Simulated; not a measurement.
`C#CCNC#C` and `C#CNC` differ in one atom or group.

PBE0-D4/def2-TZVP geometries, multiplicity 1. Each molecule was computed in one conformer, which needn't be the lowest.

```tsv
property	`C#CCNC#C`
LUMO energy (PBE0/def2-TZVPP) / eV	0.43
LUMO energy (B3LYP/def2-TZVPP) / eV	0.15
size of the dipole moment (ωB97M-V/def2-TZVPP) / D	1.41
HOMO energy (PBE0/def2-TZVPP) / eV	-6.48
LUMO energy (PBE/def2-TZVPP) / eV	-0.57
HOMO energy (PBE/def2-TZVPP) / eV	-5.26
```

(1) What does the change do to each property? (Estimate.)

Results:

(1) The program gave:
```tsv
property	`C#CNC`	shift
LUMO energy (PBE0/def2-TZVPP) / eV	0.84	0.41
LUMO energy (B3LYP/def2-TZVPP) / eV	0.50	0.35
size of the dipole moment (ωB97M-V/def2-TZVPP) / D	1.82	0.41
HOMO energy (PBE0/def2-TZVPP) / eV	-6.23	0.25
LUMO energy (PBE/def2-TZVPP) / eV	-0.06	0.51
HOMO energy (PBE/def2-TZVPP) / eV	-5.01	0.25
```

With PBE0 the HOMO rises by 0.25 eV and the LUMO rises by 0.41 eV, so the gap widens by about 0.16 eV. PBE moves the HOMO by 0.25 eV and ωB97M-V by 0.26 eV. Dipoles are sizes alone; their direction can turn.

B3LYP here is the variant with VWN-RPA as its local correlation; programs differ in this.

Positive LUMOs are unbound, so they and the gaps depend on the basis.

Wall-clock times of runs on species here (9 to 11 atoms): PBE0-D4/def2-TZVPP single point (2 runs), 2.1 to 2.7 s each on 2 to 4 threads; PBE0-D4/def2-TZVP vibrational analysis, 85 s on 2 threads. The processor was Arm Neoverse V1 (where recorded). Some hosts were shared with other jobs. The program was a development build.
